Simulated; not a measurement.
Input file for the program: R-BHLYP/def2-TZVPPD on H2S (SMILES S) with ghost functions. Files ending in .json are basis or fitting sets from the Basis Set Exchange.

Input:
```yaml
crystal:
  periodic: [false, false, false]
  atoms:
    - {symbol: S, position_ang: [0.62801077, 0.22882980, 2.29677955]}
    - {symbol: H, position_ang: [-0.20054640, 1.07138429, 2.94173344]}
    - {symbol: H, position_ang: [1.39217702, 1.23484712, 1.83164563]}
basis:
  gaussian:
    orbitals: def2-TZVPPD.json
    ghost_atoms:
      - {symbol: B, position_ang: [-0.44935254, -0.32521441, 0.66950254]}
      - {symbol: H, position_ang: [0.40567798, -0.88714144, 0.03847326]}
      - {symbol: H, position_ang: [-1.24783784, -1.05692590, 1.19111274]}
      - {symbol: H, position_ang: [-0.87943141, 0.69035951, 0.20214063]}
hamiltonian:
  xc: {name: BHLYP}
scf: {lower_state_search: off}
```

It printed:

```
WARN dft: RAYON_NUM_THREADS=2 ignored (pool sized by the plan → 2); use --threads N
Functional definition: BHLYP
these checks for a lower state are left out or cut short: stability, starts, cluster_reference, orbital_swaps, neighbouring_geometries, increment
integrals: 0.06 GiB planned
785 factors; their error is unknown
mean field: 0.65 GiB planned
mean field evaluation 1: about -10867.8427 eV, gradient 1.1e1 eV
mean field evaluation 2: about -10868.0837 eV, gradient 8.1e0 eV
mean field evaluation 4: about -10868.2170 eV, gradient 2.1e-1 eV
mean field evaluation 8: about -10868.2808 eV, gradient 1.9e-2 eV
mean field -10868.28083406 eV, -399.4019538663 hartree, gradient 2.8e-6 eV, S^2 0.000000; 0 other end points of the search recorded, 0 dependent functions left out
reference -10868.28099465 eV, -399.4019597680 hartree; 9, 9 occupied and 164, 164 virtual orbitals, 785 factors
Total energy: -10868.28099465 eV, -399.4019597680 hartree
Checks for a lower state left out: stability, starts, cluster_reference, orbital_swaps, neighbouring_geometries, increment
```

The calculation finished and met its thresholds.

Cost: about 2.9 core-seconds (a rough figure).
